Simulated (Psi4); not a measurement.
**C2H4B− (SMILES [BH3-]C#C) at HF/def2-SVP (sweep point 2)**

What is the vertical electron affinity of C2H4B− at HF/def2-SVP (sweep point 2)? 

The calculation is run with Psi4 1.11.

## Step 1: The system as given

C2H4B−: 7 atoms, total charge -1, spin state singlet. As SMILES, `[BH3-]C#C`. The coordinates come from a GFN2-xTB relaxation.

Bond lengths: B1–C2 1.574 Å, C2–C3 1.205 Å, B1–H4 1.231 Å, B1–H5 1.231 Å, B1–H6 1.231 Å, C3–H7 1.061 Å. Angles: B1–C2–C3 179.6°, C2–B1–H4 109.5°, C2–B1–H5 109.5°, C2–B1–H6 109.4°, C2–C3–H7 179.9°, H4–B1–H5 109.4°, H4–B1–H6 109.5°, H5–B1–H6 109.5°.

## Step 2: A single-point energy at HF/def2-SVP (sweep point 2)

job.py reads:

```python
import psi4

psi4.set_memory('1600 MB')
psi4.set_num_threads(1)
psi4.core.set_output_file('c2h4b.out', False)

molecule = psi4.geometry("""
-1 1
B     -1.44108625     1.10872121    -0.47708026
C      0.83455975    -0.65416649     0.27453941
C      2.58346348    -1.99163905     0.85580027
H     -3.29415168    -0.19496304    -1.00522091
H     -0.84848703     2.39524676    -2.32169862
H     -1.95975937     2.50585243     1.30827629
H      4.12546110    -3.16905181     1.36538382
units au
symmetry c1
""")

psi4.set_options({
    'basis': 'def2-SVP',
    'reference': 'rhf',
    'puream': True,
    'scf_type': 'pk',
})

e_tot = psi4.energy("hf")
print(f'total energy {e_tot:.8f} hartree = {e_tot * 27.211386:.5f} eV')
```

Started as:

```
$ python job.py
```

c2h4b.out:

```text
=> Loading Basis Set <=

    Name: DEF2-SVP
    Role: ORBITAL
    Keyword: BASIS

         ---------------------------------------------------------
                                   SCF
                              RHF Reference
                        1 Threads,   1525 MiB Core
         ---------------------------------------------------------

  ==> Geometry <==

    Molecular point group: c1
    Full point group: C1

    Geometry (in Bohr), charge = -1, multiplicity = 1:

       Center              X                  Y                   Z               Mass
    ------------   -----------------  -----------------  -----------------  -----------------
         B           -2.034276681297     1.569633734797    -0.673116735474    11.009305360000
         C            0.241369318703    -0.193253965203     0.078502934526    12.000000000000
         C            1.990273048703    -1.530726525203     0.659763794526    12.000000000000
         H           -3.887342111297     0.265949484797    -1.201257385474     1.007825032230
         H           -1.441677461297     2.856159284797    -2.517735095474     1.007825032230
         H           -2.552949801297     2.966764954797     1.112239814526     1.007825032230
         H            3.532270668703    -2.708139285203     1.169347344526     1.007825032230

  Running in c1 symmetry.

  Rotational constants: A =      4.14073  B =      0.26876  C =      0.26876 [cm^-1]
  Rotational constants: A = 124135.88568  B =   8057.32445  C =   8057.21975 [MHz]
  Nuclear repulsion =   51.234110011036833

  Charge       = -1
  Multiplicity = 1
  Electrons    = 22
  Nalpha       = 11
  Nbeta        = 11

  ==> Algorithm <==

  SCF Algorithm Type is PK.
  DIIS enabled.
  MOM disabled.
  Fractional occupation disabled.
  Guess Type is SAD.
  Energy threshold   = 1.00e-06
  Density threshold  = 1.00e-06
  Integral threshold = 1.00e-12

  ==> Primary Basis <==

  Basis Set: DEF2-SVP
    Blend: DEF2-SVP
    Number of shells: 30
    Number of basis functions: 62
    Number of Cartesian functions: 65
    Spherical Harmonics?: true
    Max angular momentum: 2

  ==> Integral Setup <==

  Using in-core PK algorithm.
   Calculation information:
      Number of atoms:                   7
      Number of AO shells:              30
      Number of primitives:             56
      Number of atomic orbitals:        65
      Number of basis functions:        62

      Integral cutoff                 1.00e-12
      Number of threads:                 1

  Performing in-core PK
  Using 3816162 doubles for integral storage.
  We computed 104981 shell quartets total.
  Whereas there are 108345 unique shell quartets.

  ==> DiskJK: Disk-Based J/K Matrices <==

    J tasked:                  Yes
    K tasked:                  Yes
    wK tasked:                  No
    Memory [MiB]:             1144
    Schwarz Cutoff:          1E-12

  Minimum eigenvalue in the overlap matrix is 8.9011879638E-04.
  Reciprocal condition number of the overlap matrix is 1.7743903734E-04.
    Using symmetric orthogonalization.

  ==> Pre-Iterations <==

  SCF Guess: Superposition of Atomic Densities via on-the-fly atomic UHF (no occupation information).

   -------------------------
    Irrep   Nso     Nmo
   -------------------------
     A         62      62
   -------------------------
    Total      62      62
   -------------------------

  ==> Iterations <==

                        Total Energy        Delta E     RMS |[F,P]|

   @RHF iter SAD:  -101.46400576930105   -1.01464e+02   0.00000e+00
   @RHF iter   1:  -102.49501786140117   -1.03101e+00   6.11166e-03 ADIIS/DIIS
   @RHF iter   2:  -102.58488268997259   -8.98648e-02   3.09068e-03 ADIIS/DIIS
   @RHF iter   3:  -102.60540164833766   -2.05190e-02   8.17162e-04 ADIIS/DIIS
   @RHF iter   4:  -102.60706805224682   -1.66640e-03   2.49131e-04 ADIIS/DIIS
   @RHF iter   5:  -102.60734278325521   -2.74731e-04   3.83652e-05 DIIS
   @RHF iter   6:  -102.60734968491690   -6.90166e-06   9.58174e-06 DIIS
   @RHF iter   7:  -102.60735007811455   -3.93198e-07   1.19334e-06 DIIS
   @RHF iter   8:  -102.60735008434168   -6.22713e-09   2.52788e-07 DIIS
  Energy and wave function converged.

  ==> Post-Iterations <==

    Orbital Energies [Eh]
    ---------------------

    Doubly Occupied:

       1A    -11.015419     2A    -11.008239     3A     -7.322898
       4A     -0.795904     5A     -0.547121     6A     -0.482190
       7A     -0.287521     8A     -0.247161     9A     -0.247052
      10A     -0.162086    11A     -0.162077

    Virtual:

      12A      0.360967    13A      0.404774    14A      0.404837
      15A      0.446470    16A      0.504655    17A      0.504775
      18A      0.549197    19A      0.558558    20A      0.637576
      21A      0.650295    22A      0.650399    23A      0.788235
      24A      0.919773    25A      0.919939    26A      1.017427
      27A      1.076984    28A      1.077022    29A      1.096148
      30A      1.111552    31A      1.111836    32A      1.232079
      33A      1.353060    34A      1.457114    35A      1.457353
      36A      1.460652    37A      1.720476    38A      1.821358
      39A      1.821654    40A      1.924068    41A      1.924690
      42A      1.983736    43A      2.028817    44A      2.036514
      45A      2.036928    46A      2.137776    47A      2.138162
      48A      2.403885    49A      2.404951    50A      2.455318
      51A      2.505579    52A      2.507740    53A      2.659911
      54A      2.683349    55A      2.684584    56A      3.022718
      57A      3.089262    58A      3.089495    59A      3.405861
      60A      3.411008    61A      3.411338    62A      4.338050

    Final Occupation by Irrep:
              A
    DOCC [    11 ]
    NA   [    11 ]
    NB   [    11 ]

  @RHF Final Energy:  -102.60735008434168

   => Energetics <=

    Nuclear Repulsion Energy =             51.2341100110368330
    One-Electron Energy =                -243.1275698695062033
    Two-Electron Energy =                  89.2861097741277092
    Total Energy =                       -102.6073500843416753

Computation Completed

Properties will be evaluated at   0.000000,   0.000000,   0.000000 [a0]

Properties computed using the SCF density matrix

 Multipole Moments:

 ------------------------------------------------------------------------------------
     Multipole            Electronic (a.u.)      Nuclear  (a.u.)        Total (a.u.)
 ------------------------------------------------------------------------------------

 L = 1.  Multiply by 2.5417464519 to convert [e a0] to [Debye]
 Dipole X            :          2.4922338           -1.1312279            1.3610059
 Dipole Y            :         -1.9335139            0.8850202           -1.0484937
 Dipole Z            :          0.8231916           -0.3733886            0.4498030
 Magnitude           :                                                    1.7759502

 ------------------------------------------------------------------------------------

	total time  =          1 seconds =       0.02 minutes
```

On the terminal:

```text
total energy -102.60735008 hartree = -2792.08821 eV
```

Wall time 3.6 s (1 thread of AMD EPYC, shared host); peak memory 0.21 GiB.

## Step 3: Doublet [C2H4B]2−

c2h4b.py reads:

```python
import psi4

psi4.set_memory(1600000000)
psi4.set_num_threads(1)
psi4.set_output_file('run.log', False)

geom = psi4.geometry("""
-2 2
B     -1.44108625     1.10872121    -0.47708026
C      0.83455975    -0.65416649     0.27453941
C      2.58346348    -1.99163905     0.85580027
H     -3.29415168    -0.19496304    -1.00522091
H     -0.84848703     2.39524676    -2.32169862
H     -1.95975937     2.50585243     1.30827629
H      4.12546110    -3.16905181     1.36538382
units au
symmetry c1
""")

options = {'reference': 'uhf', 'puream': True, 'scf_type': 'pk', 'maxiter': 150}
psi4.set_options(options)

E = psi4.energy("scf/def2-SVP", molecule=geom)
print(f'scf/def2-SVP energy: {E:.10f} Eh')
for k, v in sorted(psi4.core.scalar_variables().items()):
    print(f'{k:45s} {v:18.10f}')
```

Started as:

```
$ python c2h4b.py
```

run.log:

```text
h
    h
    h

    -----------------------------------------------------------------------

    Memory:     1.5 GiB
    Threads:    1
                ecpint, einsums, f̶o̶r̶t̶e̶, gauxc, gcp, g̶d̶m̶a̶, geometric, g̶p̶u̶_̶d̶f̶c̶c̶,
                i̶n̶t̶e̶g̶r̶a̶t̶o̶r̶x̶x̶, i̶p̶i̶, libefp, m̶d̶i̶, m̶p̶2̶d̶, m̶r̶c̶c̶, ooo,
                o̶p̶e̶n̶f̶e̶r̶m̶i̶o̶n̶p̶s̶i̶4̶, pcmsolver, p̶s̶i̶4̶f̶o̶c̶k̶c̶i̶, p̶s̶i̶x̶a̶s̶,
                p̶y̶e̶i̶n̶s̶u̶m̶s̶, r̶e̶s̶p̶, s̶i̶m̶i̶n̶t̶, s̶n̶s̶m̶p̶2̶,
                v̶2̶r̶d̶m̶_̶c̶a̶s̶s̶c̶f̶

   => Loading Basis Set <=

    Name: DEF2-SVP
    Role: ORBITAL
    Keyword: BASIS

         ---------------------------------------------------------
                                   SCF
                              UHF Reference
                        1 Threads,   1525 MiB Core
         ---------------------------------------------------------

  ==> Geometry <==

    Molecular point group: c1
    Full point group: C1

    Geometry (in Bohr), charge = -2, multiplicity = 2:

       Center              X                  Y                   Z               Mass
    ------------   -----------------  -----------------  -----------------  -----------------
         B           -2.034276681297     1.569633734797    -0.673116735474    11.009305360000
         C            0.241369318703    -0.193253965203     0.078502934526    12.000000000000
         C            1.990273048703    -1.530726525203     0.659763794526    12.000000000000
         H           -3.887342111297     0.265949484797    -1.201257385474     1.007825032230
         H           -1.441677461297     2.856159284797    -2.517735095474     1.007825032230
         H           -2.552949801297     2.966764954797     1.112239814526     1.007825032230
         H            3.532270668703    -2.708139285203     1.169347344526     1.007825032230

  Running in c1 symmetry.

  Rotational constants: A =      4.14073  B =      0.26876  C =      0.26876 [cm^-1]
  Rotational constants: A = 124135.88568  B =   8057.32445  C =   8057.21975 [MHz]
  Nuclear repulsion =   51.234110011036833

  Charge       = -2
  Multiplicity = 2
  Electrons    = 23
  Nalpha       = 12
  Nbeta        = 11

  ==> Algorithm <==

  SCF Algorithm Type is PK.
  DIIS enabled.
  MOM disabled.
  Fractional occupation disabled.
  Guess Type is SAD.
  Energy threshold   = 1.00e-06
  Density threshold  = 1.00e-06
  Integral threshold = 1.00e-12

  ==> Primary Basis <==

  Basis Set: DEF2-SVP
    Blend: DEF2-SVP
    Number of shells: 30
    Number of basis functions: 62
    Number of Cartesian functions: 65
    Spherical Harmonics?: true
    Max angular momentum: 2

  ==> Integral Setup <==

  Using in-core PK algorithm.
   Calculation information:
      Number of atoms:                   7
      Number of AO shells:              30
      Number of primitives:             56
      Number of atomic orbitals:        65
      Number of basis functions:        62

      Integral cutoff                 1.00e-12
      Number of threads:                 1

  Performing in-core PK
  Using 3816162 doubles for integral storage.
  We computed 104981 shell quartets total.
  Whereas there are 108345 unique shell quartets.

  ==> DiskJK: Disk-Based J/K Matrices <==

    J tasked:                  Yes
    K tasked:                  Yes
    wK tasked:                  No
    Memory [MiB]:             1144
    Schwarz Cutoff:          1E-12

  Minimum eigenvalue in the overlap matrix is 8.9011879638E-04.
  Reciprocal condition number of the overlap matrix is 1.7743903734E-04.
    Using symmetric orthogonalization.

  ==> Pre-Iterations <==

  SCF Guess: Superposition of Atomic Densities via on-the-fly atomic UHF (no occupation information).

   -------------------------
    Irrep   Nso     Nmo
   -------------------------
     A         62      62
   -------------------------
    Total      62      62
   -------------------------

  ==> Iterations <==

                        Total Energy        Delta E     RMS |[F,P]|

   @UHF iter SAD:  -101.46400576930105   -1.01464e+02   0.00000e+00
   @UHF iter   1:  -101.97814050643561   -5.14135e-01   9.47311e-03 ADIIS/DIIS
   @UHF iter   2:  -102.17007601357000   -1.91936e-01   5.14402e-03 ADIIS/DIIS
   @UHF iter   3:  -102.23003481888611   -5.99588e-02   7.59077e-04 ADIIS/DIIS
   @UHF iter   4:  -102.23177918226028   -1.74436e-03   2.97784e-04 ADIIS/DIIS
   @UHF iter   5:  -102.23212017370787   -3.40991e-04   8.28821e-05 DIIS
   @UHF iter   6:  -102.23215637284657   -3.61991e-05   4.11282e-05 DIIS
   @UHF iter   7:  -102.23216911345071   -1.27406e-05   1.87642e-05 DIIS
   @UHF iter   8:  -102.23217407111663   -4.95767e-06   1.00632e-05 DIIS
   @UHF iter   9:  -102.23217615835429   -2.08724e-06   6.95427e-06 DIIS
   @UHF iter  10:  -102.23217773527355   -1.57692e-06   5.25269e-06 DIIS
   @UHF iter  11:  -102.23217917418468   -1.43891e-06   4.43131e-06 DIIS
   @UHF iter  12:  -102.23218008696583   -9.12781e-07   4.37604e-06 DIIS
   @UHF iter  13:  -102.23218014226831   -5.53025e-08   4.39021e-06 DIIS
   @UHF iter  14:  -102.23217807241650    2.06985e-06   3.49786e-06 DIIS
   @UHF iter  15:  -102.23217608591266    1.98650e-06   2.10074e-06 DIIS
   @UHF iter  16:  -102.23217568400675    4.01906e-07   9.61725e-07 DIIS
  Energy and wave function converged.

  ==> Post-Iterations <==

   @Spin Contamination Metric:   9.134891609E-03
   @S^2 Expected:                7.500000000E-01
   @S^2 Observed:                7.591348916E-01
   @S   Expected:                5.000000000E-01
   @S   Observed:                5.000000000E-01

    Orbital Energies [Eh]
    ---------------------

    Alpha Occupied:

       1A    -10.721507     2A    -10.715648     3A     -7.119336
       4A     -0.525147     5A     -0.311004     6A     -0.232934
       7A     -0.060579     8A     -0.049935     9A     -0.033553
      10A      0.043132    11A      0.090825    12A      0.340922

    Alpha Virtual:

      13A      0.552962    14A      0.626645    15A      0.631118
      16A      0.674673    17A      0.710077    18A      0.734178
      19A      0.741724    20A      0.837384    21A      0.839185
      22A      0.852897    23A      1.013725    24A      1.160087
      25A      1.172037    26A      1.258149    27A      1.272392
      28A      1.279237    29A      1.322722    30A      1.323319
      31A      1.366736    32A      1.437031    33A      1.590770
      34A      1.671081    35A      1.679118    36A      1.704160
      37A      1.971663    38A      2.058802    39A      2.068730
      40A      2.137813    41A      2.137933    42A      2.179525
      43A      2.260984    44A      2.296045    45A      2.297395
      46A      2.365401    47A      2.366626    48A      2.645793
      49A      2.649817    50A      2.658905    51A      2.759777
      52A      2.761135    53A      2.904872    54A      2.908729
      55A      2.922045    56A      3.224440    57A      3.292208
      58A      3.296896    59A      3.676321    60A      3.681176
      61A      3.682179    62A      4.615355

    Beta Occupied:

       1A    -10.714295     2A    -10.704337     3A     -7.121898
       4A     -0.498055     5A     -0.288136     6A     -0.220648
       7A     -0.038697     8A     -0.028452     9A     -0.016605
      10A      0.100015    11A      0.124960

    Beta Virtual:

      12A      0.558614    13A      0.633746    14A      0.635797
      15A      0.649413    16A      0.720396    17A      0.736621
      18A      0.738351    19A      0.748952    20A      0.837872
      21A      0.844122    22A      0.868995    23A      1.023954
      24A      1.176331    25A      1.195219    26A      1.270597
      27A      1.279134    28A      1.289018    29A      1.333330
      30A      1.377429    31A      1.401728    32A      1.448950
      33A      1.599724    34A      1.678823    35A      1.685247
      36A      1.713153    37A      1.978794    38A      2.071618
      39A      2.084308    40A      2.140851    41A      2.147830
      42A      2.183840    43A      2.265831    44A      2.320697
      45A      2.321682    46A      2.373470    47A      2.384363
      48A      2.662050    49A      2.667865    50A      2.670719
      51A      2.785110    52A      2.794543    53A      2.916150
      54A      2.918259    55A      2.928743    56A      3.226721
      57A      3.294285    58A      3.301478    59A      3.683674
      60A      3.687739    61A      3.710309    62A      4.621488

    Final Occupation by Irrep:
              A
    DOCC [    11 ]
    SOCC [     1 ]
    NA   [    12 ]
    NB   [    11 ]

  @UHF Final Energy:  -102.23217568400675

   => Energetics <=

    Nuclear Repulsion Energy =             51.2341100110368330
    One-Electron Energy =                -248.2317508607284253
    Two-Electron Energy =                  94.7654651656848586
    Total Energy =                       -102.2321756840067479

  UHF NO Occupations:
  HONO-2 :   10  A 1.9986070
  HONO-1 :   11  A 1.9984834
  HONO-0 :   12  A 1.0000000
  LUNO+0 :   13  A 0.0015166
  LUNO+1 :   14  A 0.0013930
  LUNO+2 :   15  A 0.0008351
  LUNO+3 :   16  A 0.0005587

Computation Completed

Properties will be evaluated at   0.000000,   0.000000,   0.000000 [a0]

Properties computed using the SCF density matrix

 Multipole Moments:

 ------------------------------------------------------------------------------------
     Multipole            Electronic (a.u.)      Nuclear  (a.u.)        Total (a.u.)
 ------------------------------------------------------------------------------------

 L = 1.  Multiply by 2.5417464519 to convert [e a0] to [Debye]
 Dipole X            :          2.1616945           -1.1312279            1.0304666
 Dipole Y            :         -1.5911955            0.8850202           -0.7061753
 Dipole Z            :          0.7327336           -0.3733886            0.3593449
 Magnitude           :                                                    1.2998746

 ------------------------------------------------------------------------------------

	total time  =          2 seconds =       0.03 minutes
```

Standard output:

```text
scf/def2-SVP energy: -102.2321756840 Eh
CURRENT ENERGY                                   -102.2321756840
CURRENT REFERENCE ENERGY                         -102.2321756840
DD SOLVATION ENERGY                                 0.0000000000
HF KINETIC ENERGY                                 102.4060237449
HF POTENTIAL ENERGY                              -204.6381994289
HF TOTAL ENERGY                                  -102.2321756840
HF VIRIAL RATIO                                     1.9983023649
NUCLEAR REPULSION ENERGY                           51.2341100110
ONE-ELECTRON ENERGY                              -248.2317508607
PCM POLARIZATION ENERGY                             0.0000000000
PE ENERGY                                           0.0000000000
SCF ITERATION ENERGY                             -102.2321756840
SCF ITERATIONS                                     16.0000000000
SCF TOTAL ENERGY                                 -102.2321756840
TWO-ELECTRON ENERGY                                94.7654651657
```

It took 4.2 s on 1 thread of AMD EPYC, shared host; peak memory 0.21 GiB.

## Step 4: Outcome

At HF/def2-SVP (sweep point 2):

```
                                                             quantity          value
                                         singlet C2H4B−: total energy  -102.60735 Eh
                                          singlet C2H4B−: HOMO energy       -4.41 eV
                                          singlet C2H4B−: LUMO energy        9.82 eV
singlet C2H4B−: HOMO–LUMO gap (to an unbound level, set by the basis)       14.23 eV
                                      doublet [C2H4B]2−: total energy  -102.23218 Eh
                doublet [C2H4B]2−: HOMO energy (highest over α and β)        9.28 eV
                 doublet [C2H4B]2−: LUMO energy (lowest over α and β)       15.05 eV
                                              doublet [C2H4B]2−: ⟨S²⟩          0.759
                  vertical electron affinity (to the doublet dianion)     -10.209 eV
```

In words: The dianion lies 10.21 eV (985 kJ/mol) above the anion: the electron isn't bound at this level, and such a value depends on the basis. Without diffuse functions anions come out too high. Hartree–Fock misses the correlation that binds many anions. The HOMO (doublet [C2H4B]2−) lies at positive energy, 9.28 eV: the electron is unbound at this level or held by a compact basis; values depend on the basis.
